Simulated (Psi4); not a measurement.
**CH7AlSi (SMILES [CH3][AlH][SiH3]): MP3/cc-pVDZ**

What is the vertical singlet–triplet gap of CH7AlSi at MP3/cc-pVDZ? The job is set up through a QCSchema input.

Program for the calculation: Psi4 1.11.

2 further runs of the same task are left out: 2 set aside as unsound or not needed. Runs told in other sessions of the task aren't counted.

## 1. The molecule

The species is CH7AlSi (10 atoms), meant as a singlet with charge 0. As SMILES, `[CH3][AlH][SiH3]`. The shape is that of a PBE0-D4/def2-TZVP optimisation.

Bond lengths: C1–Al2 1.953 Å, Al2–Si3 2.461 Å, C1–H4 1.096 Å, C1–H5 1.092 Å, C1–H6 1.096 Å, Al2–H7 1.593 Å, Si3–H8 1.494 Å, Si3–H9 1.494 Å, Si3–H10 1.490 Å. Some angles: C1–Al2–Si3 120.6°, C1–Al2–H7 118.9°, Si3–Al2–H7 120.4°, Al2–C1–H4 110.5°, Al2–C1–H5 113.7°, Al2–C1–H6 110.2°, Al2–Si3–H8 110.9°, Al2–Si3–H9 110.7°, Al2–Si3–H10 114.1°, H4–C1–H5 108.0°.

## 2. A single-point energy at MP3/cc-pVDZ

Contents of job.json:

```json
{
  "schema_name": "qcschema_input",
  "schema_version": 1,
  "molecule": {
    "schema_name": "qcschema_molecule",
    "schema_version": 2,
    "symbols": ["C", "Al", "Si", "H", "H", "H", "H", "H", "H", "H"],
    "geometry": [-2.6992848, 1.82774311, -1.49741898, 0.77308696, 0.58487024, -1.36230356, 2.19529484, -2.09249374, 2.1644923, -3.60786512, 1.24589643, -3.26450188, -3.87507239, 1.17937807, 0.06916398, -2.71742617, 3.898505, -1.49363953, 2.67755295, 1.34019377, -3.56723601, 0.63286928, -4.43632105, 2.34515012, 1.89010407, -0.74644182, 4.62699442, 4.88796559, -2.89808398, 1.98496832],
    "molecular_charge": 0,
    "molecular_multiplicity": 1,
    "fix_symmetry": "c1"
  },
  "driver": "energy",
  "model": {
    "method": "mp3",
    "basis": "cc-pVDZ"
  },
  "keywords": {
    "puream": true,
    "e_convergence": 1e-09,
    "d_convergence": 1e-08,
    "scf_type": "pk",
    "num_frozen_docc": 11,
    "mp_type": "conv"
  }
}
```

On the command line:

```sh
$ psi4 --qcschema job.json -n 1 --memory 2200MB
```

stdout:

```text
[...]
  Running in c1 symmetry.
[...]
  Nuclear repulsion =  127.815678262455876
[...]
  Multiplicity = 1
[...]
  Nalpha       = 20
  Nbeta        = 20
[...]
    Number of basis functions: 85
[...]
   @RHF iter   1:  -572.68185524592468   -8.83111e-01   4.29232e-03 ADIIS/DIIS
[...]
   @RHF iter  10:  -572.77815666778577   -6.93490e-12   4.36136e-09 DIIS
[...]
    Orbital Energies [Eh]
    ---------------------
    Doubly Occupied:
       1A    -68.760306     2A    -58.470899     3A    -11.203274
       4A     -6.111538     5A     -4.888509     6A     -4.217413
       7A     -4.217339     8A     -4.216917     9A     -3.203333
      10A     -3.200453    11A     -3.200308    12A     -0.924208
      13A     -0.708521    14A     -0.548059    15A     -0.541298
      16A     -0.530095    17A     -0.470439    18A     -0.469287
      19A     -0.412685    20A     -0.361054
[...]
  @RHF Final Energy:  -572.77815666778577
   => Energetics <=
    Nuclear Repulsion Energy =            127.8156782624558758
    One-Electron Energy =               -1047.8757980020347986
    Two-Electron Energy =                 347.2819630717931432
    Total Energy =                       -572.7781566677857654
[...]
 Multipole Moments:
 ------------------------------------------------------------------------------------
     Multipole            Electronic (a.u.)      Nuclear  (a.u.)        Total (a.u.)
 ------------------------------------------------------------------------------------
 L = 1.  Multiply by 2.5417464519 to convert [e a0] to [Debye]
 Dipole X            :          2.1199355           -2.4225707           -0.3026352
 Dipole Y            :         -0.1160100            0.3413707            0.2253607
 Dipole Z            :         -0.9819976            0.7769082           -0.2050894
 Magnitude           :                                                    0.4294615
[...]
	SCS-MP2 Total Energy (a.u.)        :  -573.11275978046353
	SOS-MP2 Total Energy (a.u.)        :  -573.12059708951574
[...]
	SOS-PI-MP2 Total Energy (a.u.)     :  -573.14693866041807
[...]
	MP2 Total Energy (a.u.)            :  -573.09708516235855
[...]
	SCS-MP3 Total Energy (a.u.)        :  -573.12487225606094
[...]
	MP3 Total Energy (a.u.)            :  -573.14553506474806
[...]
```

The result, in JSON:

```text
{
 "driver": "energy",
 "model": {
  "method": "mp3",
  "basis": "cc-pVDZ"
 },
 "success": true,
 "return_result": -573.1455350647481,
 "properties": {
  "calcinfo_nbasis": 85,
  "calcinfo_nmo": 85,
  "calcinfo_nalpha": 20,
  "calcinfo_nbeta": 20,
  "calcinfo_natom": 10,
  "nuclear_repulsion_energy": 127.81567826245588,
  "return_energy": -573.1455350647481,
  "scf_one_electron_energy": -1047.8757980020348,
  "scf_two_electron_energy": 347.28196307179314,
  "scf_dipole_moment": [-0.3026351793595885, 0.22536070265311636, -0.20508938063096127],
  "scf_total_energy": -572.7781566677858,
  "scf_iterations": 10,
  "mp2_same_spin_correlation_energy": -0.05551278554971612,
  "mp2_opposite_spin_correlation_energy": -0.2634157090231015,
  "mp2_singles_energy": 0.0,
  "mp2_doubles_energy": -0.3189284945728177,
  "mp2_correlation_energy": -0.3189284945727877,
  "mp2_total_energy": -573.0970851623586
 }
}
```

It took 12 s on 1 thread of Intel Xeon 6975P-C (Granite Rapids), shared host; peak memory 0.58 GiB.

## 3. The triplet at the same level

Contents of ch7alsi.json:

```json
{
 "schema_name": "qcschema_input",
 "schema_version": 1,
 "molecule": {
  "schema_name": "qcschema_molecule",
  "schema_version": 2,
  "symbols": ["C", "Al", "Si", "H", "H", "H", "H", "H", "H", "H"],
  "geometry": [-2.6992848, 1.82774311, -1.49741898, 0.77308696, 0.58487024, -1.36230356, 2.19529484, -2.09249374, 2.1644923, -3.60786512, 1.24589643, -3.26450188, -3.87507239, 1.17937807, 0.06916398, -2.71742617, 3.898505, -1.49363953, 2.67755295, 1.34019377, -3.56723601, 0.63286928, -4.43632105, 2.34515012, 1.89010407, -0.74644182, 4.62699442, 4.88796559, -2.89808398, 1.98496832],
  "molecular_charge": 0,
  "molecular_multiplicity": 3,
  "fix_symmetry": "c1"
 },
 "driver": "energy",
 "model": {
  "method": "mp3",
  "basis": "cc-pVDZ"
 },
 "keywords": {
  "reference": "uhf",
  "puream": true,
  "e_convergence": 1e-09,
  "d_convergence": 1e-08,
  "scf_type": "pk",
  "num_frozen_docc": 11,
  "maxiter": 100,
  "mp_type": "conv"
 }
}
```

On the command line:

```sh
$ psi4 --qcschema ch7alsi.json -n 1 --memory 2200MB
```

stdout:

```text
[...]
  Running in c1 symmetry.
[...]
  Nuclear repulsion =  127.815678262455876
[...]
  Multiplicity = 3
[...]
  Nalpha       = 21
  Nbeta        = 19
[...]
    Number of basis functions: 85
[...]
   @UHF iter   1:  -572.52303264820137   -7.24289e-01   4.43531e-03 ADIIS/DIIS
[...]
   @UHF iter  16:  -572.64254856463708   -9.54969e-12   7.78697e-09 DIIS
[...]
   @S^2 Observed:                2.007454998E+00
[...]
    Orbital Energies [Eh]
    ---------------------
    Alpha Occupied:
       1A    -68.847023     2A    -58.462014     3A    -11.205675
       4A     -6.194322     5A     -4.882718     6A     -4.306650
       7A     -4.297822     8A     -4.297254     9A     -3.200232
      10A     -3.199171    11A     -3.192703    12A     -0.921531
      13A     -0.785954    14A     -0.572472    15A     -0.545081
      16A     -0.539823    17A     -0.525465    18A     -0.522462
      19A     -0.436364    20A     -0.406903    21A     -0.211209
    Alpha Virtual:
      22A      0.094587    23A      0.103976    24A      0.138793
      25A      0.163247    26A      0.172330    27A      0.214044
[...]
  @UHF Final Energy:  -572.64254856463708
   => Energetics <=
    Nuclear Repulsion Energy =            127.8156782624558758
    One-Electron Energy =               -1046.7476728904769061
    Two-Electron Energy =                 346.2894460633839913
    Total Energy =                       -572.6425485646370817
  UHF NO Occupations:
  HONO-2 :   19  A 1.9979880
  HONO-1 :   20  A 1.0000000
  HONO-0 :   21  A 1.0000000
  LUNO+0 :   22  A 0.0020120
  LUNO+1 :   23  A 0.0009113
[...]
 Multipole Moments:
 ------------------------------------------------------------------------------------
     Multipole            Electronic (a.u.)      Nuclear  (a.u.)        Total (a.u.)
 ------------------------------------------------------------------------------------
 L = 1.  Multiply by 2.5417464519 to convert [e a0] to [Debye]
 Dipole X            :          2.4060897           -2.4225707           -0.0164809
 Dipole Y            :         -0.8246004            0.3413707           -0.4832298
 Dipole Z            :          0.0149905            0.7769082            0.7918987
 Magnitude           :                                                    0.9278396
[...]
	SCS-MP2 Total Energy (a.u.)        :  -572.96403235661876
	SOS-MP2 Total Energy (a.u.)        :  -572.97018958454248
[...]
	SOS-PI-MP2 Total Energy (a.u.)     :  -572.99539273991991
[...]
	MP2 Total Energy (a.u.)            :  -572.95171790077109
[...]
	SCS-MP3 Total Energy (a.u.)        :  -572.97591100166630
[...]
	MP3 Total Energy (a.u.)            :  -572.99923248096127
[...]
```

The result, in JSON:

```text
{
 "driver": "energy",
 "model": {
  "method": "mp3",
  "basis": "cc-pVDZ"
 },
 "success": true,
 "return_result": -572.9992324809613,
 "properties": {
  "calcinfo_nbasis": 85,
  "calcinfo_nmo": 85,
  "calcinfo_nalpha": 21,
  "calcinfo_nbeta": 19,
  "calcinfo_natom": 10,
  "nuclear_repulsion_energy": 127.81567826245588,
  "return_energy": -572.9992324809613,
  "scf_one_electron_energy": -1046.747672890477,
  "scf_two_electron_energy": 346.289446063384,
  "scf_dipole_moment": [-0.016480938435865955, -0.4832297684737775, 0.7918987400211297],
  "scf_total_energy": -572.6425485646371,
  "scf_iterations": 16,
  "mp2_same_spin_correlation_energy": -0.05713778236062328,
  "mp2_opposite_spin_correlation_energy": -0.2520315537734226,
  "mp2_singles_energy": 0.0,
  "mp2_doubles_energy": -0.3091693361340459,
  "mp2_correlation_energy": -0.3091693361340049,
  "mp2_total_energy": -572.9517179007711
 }
}
```

It took 15 s on 1 thread of Intel Xeon 6975P-C (Granite Rapids), shared host; peak memory 0.56 GiB.

## 4. What came out

Level: MP3/cc-pVDZ, 11 core orbitals frozen.

| quantity | value |
| --- | --- |
| singlet: total energy | -573.14554 Eh |
| singlet: HOMO energy (Hartree–Fock orbitals) | -9.82 eV |
| singlet: LUMO energy (Hartree–Fock orbitals) | 1.05 eV |
| singlet: HOMO–LUMO gap (Hartree–Fock orbitals) | 10.88 eV |
| singlet: correlation energy (11 core orbitals frozen) | -367.4 mEh |
| triplet: total energy | -572.99923 Eh |
| triplet: HOMO energy (Hartree–Fock orbitals) (highest over α and β) | -5.75 eV |
| triplet: LUMO energy (Hartree–Fock orbitals) (lowest over α and β) | -1.79 eV |
| triplet: correlation energy (11 core orbitals frozen) | -356.7 mEh |
| triplet: ⟨S²⟩ of the reference determinant | 2.007 |
| vertical energy of the triplet above the singlet | 3.981 eV |

**Reading.** At this shape the triplet lies 3.98 eV (92 kcal/mol) above the singlet.
